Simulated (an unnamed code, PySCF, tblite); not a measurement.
Intermolecular potential of CH4 ··· Br2 (SMILES C and BrBr), singlet. Monomers: optimised at B3LYP-D3(BJ) (def2-TZVP), held rigid. Orientation: lowest of the rigid-body minima from ten starts at GFN2-xTB. The monomers approach along the line of their centres of mass (distance R); nothing else relaxes.

Methods: RKS-B3LYP/6-31G* = restricted B3LYP/6-31G*, spherical d, no counterpoise correction in PySCF; RKS-LDA (SVWN5)/6-31G* = restricted LDA (SVWN5)/6-31G*, spherical d, no counterpoise correction in PySCF; GFN2-xTB (tblite); CCSD(T)/aug-cc-pVTZ = CCSD(T) on RHF/aug-cc-pVTZ, cores with 3d frozen, counterpoise-corrected in the unnamed code.

Interaction energies in kJ/mol; the last columns give the difference from CCSD(T):

| R / Å | RKS-B3LYP/6-31G* | RKS-LDA (SVWN5)/6-31G* | GFN2-xTB | CCSD(T)/aug-cc-pVTZ | RKS-B3LYP/6-31G* − CCSD(T)/aug-cc-pVTZ | RKS-LDA (SVWN5)/6-31G* − CCSD(T)/aug-cc-pVTZ | GFN2-xTB − CCSD(T)/aug-cc-pVTZ |
|---|---|---|---|---|---|---|---|
| 4.37 | 12.61 | -9.86 | 11.26 | 11.54 | 1.07 | -21.40 | -0.29 |
| 4.49 | 7.53 | -10.75 | 2.94 | 5.89 | 1.64 | -16.63 | -2.95 |
| 4.70 | 2.78 | -9.78 | -3.83 | 0.67 | 2.12 | -10.44 | -4.49 |
| 4.95 | 0.64 | -7.26 | -5.49 | -1.50 | 2.14 | -5.77 | -3.99 |
| 5.13 | 0.14 | -5.48 | -5.11 | -1.84 | 1.98 | -3.64 | -3.27 |
| 5.41 | 0.01 | -3.27 | -3.93 | -1.66 | 1.67 | -1.61 | -2.27 |
| 5.66 | 0.08 | -1.93 | -2.95 | -1.31 | 1.39 | -0.62 | -1.64 |
| 6.01 | 0.18 | -0.81 | -1.99 | -0.87 | 1.05 | 0.05 | -1.13 |
| 6.48 | 0.21 | -0.14 | -1.23 | -0.49 | 0.70 | 0.35 | -0.74 |
| 7.07 | 0.16 | 0.10 | -0.71 | -0.25 | 0.41 | 0.35 | -0.47 |
| 8.08 | 0.10 | 0.12 | -0.31 | -0.09 | 0.19 | 0.21 | -0.22 |
| 9.48 | 0.07 | 0.10 | -0.12 | -0.03 | 0.10 | 0.13 | -0.09 |

RKS-B3LYP/6-31G* is furthest from CCSD(T)/aug-cc-pVTZ at 4.95 (2.14 kJ/mol, above); its mean absolute difference over the points is 1.20 kJ/mol.

RKS-LDA (SVWN5)/6-31G* is furthest from CCSD(T)/aug-cc-pVTZ at 4.37 (-21.40 kJ/mol, below); its mean absolute difference over the points is 5.10 kJ/mol.

GFN2-xTB is furthest from CCSD(T)/aug-cc-pVTZ at 4.70 (-4.49 kJ/mol, below); its mean absolute difference over the points is 1.80 kJ/mol.
